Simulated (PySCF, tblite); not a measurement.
Isomers of C4H4N (doublet state). Computed values, GFN2-xTB/tblite, gas phase, harmonic and unscaled. This tight-binding method is rough: wavenumbers can miss measured ones by several per cent, in bad cases by 10 to 20. One conformer each. Open shells enter through the occupations alone, without spin polarisation, and single modes of such species can be off by tens of per cent.

Electronic energies: B3LYP/pcH-1 single points on the GFN2-xTB geometries (PySCF, gas phase).

```json
{"SMILES": "[H]/N=C\\C#C[CH2]", "electronic energy, lowest = 0 (kJ/mol)": "114.6"}
{"SMILES": "[CH2]C(=C)C#N", "electronic energy, lowest = 0 (kJ/mol)": "0.0"}
{"SMILES": "N#C[C@@H]1[CH]C1", "electronic energy, lowest = 0 (kJ/mol)": "127.7"}
```

Question: How do GFN2-xTB zero-point energies change the relative energies?

Answer: 
```json
{"SMILES": "[CH2]C(=C)C#N", "ZPE (kJ/mol)": "166.7", "of it from modes above 1550 cm⁻¹": "89.5", "electronic (kJ/mol)": "0.0", "with ZPE, lowest = 0 (kJ/mol)": "0.0", "lowest mode (cm⁻¹)": "179", "rings": "0"}
{"SMILES": "[H]/N=C\\C#C[CH2]", "ZPE (kJ/mol)": "163.7", "of it from modes above 1550 cm⁻¹": "96.9", "electronic (kJ/mol)": "114.6", "with ZPE, lowest = 0 (kJ/mol)": "111.6", "lowest mode (cm⁻¹)": "124", "rings": "0"}
{"SMILES": "N#C[C@@H]1[CH]C1", "ZPE (kJ/mol)": "169.3", "of it from modes above 1550 cm⁻¹": "87.2", "electronic (kJ/mol)": "127.7", "with ZPE, lowest = 0 (kJ/mol)": "130.2", "lowest mode (cm⁻¹)": "188", "rings": "1"}
```

The zero-point energies span 5.6 kJ/mol, from `[H]/N=C\C#C[CH2]` to `N#C[C@@H]1[CH]C1`. The order is unchanged.

Question: And how do the electronic energies of GFN2-xTB itself compare?

Answer: `[CH2]C(=C)C#N` 0.0; `[H]/N=C\C#C[CH2]` 64.2; `N#C[C@@H]1[CH]C1` 76.9 kJ/mol, lowest = 0. Against the energies above, taken from the same isomer `[CH2]C(=C)C#N`, the largest difference is 50.8 kJ/mol.

Question: What do entropy and thermal enthalpy add at 298.15 K and 1 bar (rigid rotor, harmonic oscillator, one conformer each)?

Answer: 
```tsv
SMILES	point group	symmetry number	S (J/(mol K))	H − H(0) (kJ/mol)	ZPE + H − H(0) − TS (kJ/mol)
[CH2]C(=C)C#N	C2v	2	301.4	16.61	93.4
[H]/N=C\C#C[CH2]	Cs	1	322.3	18.59	86.2
N#C[C@@H]1[CH]C1	C1	1	300.6	15.54	95.2
```

S holds R ln(2S + 1) for the spin.

Wall time of the runs with 9 atoms in the input: PySCF (3 runs), 14 to 20 s each. They ran on one thread of Arm Neoverse V1 or Arm Neoverse V2. The hosts were shared, so the times are rough.
